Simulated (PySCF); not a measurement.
Identify the compound

The spectra below were simulated for a compound CHF3O.

1H NMR (300 MHz, computed): δ 3.38 (br s, 1H).

13C{1H} NMR (computed): δ 133.7 (C).

PySCF 2.14 calculation with geometry: PBE0-D3(BJ)/def2-TZVP and shieldings: GIAO B97-2/pcSseg-2; one computed conformer, relativity neglected, one averaged value for each set of equivalent atoms, in vacuum.

Chemical shifts δ = σref − σ; 1H (σref 31.64), 13C (σref 185.38) against TMS, all at this level.

**Question.** Deduce the structure.

**Answer.** 
1. The formula gives 0 degrees of unsaturation.
2. Carbon types of the structure: 1 × C, leaving 1 H on heteroatoms.
3. δC 133.7: CF3 carbon; 4 electronegative neighbours deshield it.
4. δH 3.38: hydrogen on an alcohol oxygen; exchangeable; this is the value without hydrogen bonding to other molecules.

Structure: SMILES OC(F)(F)F.

The shifts were computed for this structure.

OH and NH positions are those of a molecule without intermolecular hydrogen bonds; in solution they move with solvent, concentration and temperature, and exchange usually removes their couplings. Splittings by 19F in the carbon and heteronuclear signals aren't shown, as no couplings were computed. Shifts are as computed. Against solution values, carbons near 30 ppm lie about +3 ppm off and those near 130 ppm about +7 ppm. Of 1211 compounds with measured shifts, 218 miss one by over three times the rms of a fit or turn the order of signals round; such compounds aren't used in these exercises.

Cost: the B97-2/pcSseg-2 NMR shielding run behind this (6 atoms in its input) took 18 s (wall time) on one thread of Arm Neoverse N1, with a peak memory of 0.74 GiB. The host was shared with other jobs.
